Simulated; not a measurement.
Smallest direct gap on the k points sampled of fluorite BaF₂ at several levels of theory

No measured value is used here.

```
level (code)           value (eV)
---------------------  ----------
LDA+SOC              [?]
BLYP                6.99
PBE+SOC             6.88
RPBE                 [?]
r²SCAN+SOC          7.46
r²SCAN0             9.96
Hartree–Fock       17.82
```

Complete the blanks.


- LDA+SOC, value (eV): 6.51
- RPBE, value (eV): 7.22

Computed values are for a static lattice. Levels without +SOC have no spin–orbit coupling; where heavier elements are present it shifts gaps, mostly down, and can invert bands.  Values are at the measured cell. Cutoffs and k meshes differ between the levels. The program's density-functional and Hartree–Fock values are scalar-relativistic unless marked +SOC, with PAW data made under PBE.
